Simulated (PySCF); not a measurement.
Gas-phase reaction: C2HF3 + 2 C2H6 → 3 CH2CHF + 2 H2

Energies from PySCF, thermal terms from the rigid-rotor harmonic-oscillator model, ideal gas at 1 bar. † marks an energy on the PBE0/def2-TZVP geometry and frequencies; other levels use their own. MP2 and CCSD(T) freeze the core. 6-31G* has spherical d functions here. All species are closed-shell singlets. MP2 isn't extrapolated to the basis-set limit; its ΔH°(298 K) is 284.4 kJ in def2-SVP and 254.1 kJ in def2-TZVPP. CCSD(T) isn't extrapolated to the basis-set limit; its ΔH°(298 K) is 269.3 kJ in def2-SVP and 243.3 kJ in def2-TZVPP. The harmonic model lacks anharmonicity and excited electronic states, which grow with temperature; levels with a mode under 35 cm⁻¹ are left out. Internal rotation in C2H6 is treated as a harmonic vibration of one conformer, which makes the entropy rough.

```
level                ΔE electronic, kJ  ΔH°(298 K), kJ  ΔS°(298 K), J/K  ΔG°(1000 K), kJ
-------------------  -----------------  --------------  ---------------  ---------------
CCSD(T)/def2-TZVPP†                299             243              270              -41
HF/6-31G*                          342             283              270               -2
HF/def2-TZVP†                      294             239              270              -46
MP2/def2-TZVPP†                    310             254              270              -31
r2SCAN/def2-TZVP†                  311             255              270              -30
```
ΔH° is lowest at HF/def2-TZVP† and highest at HF/6-31G*. No reference value is set beside these.
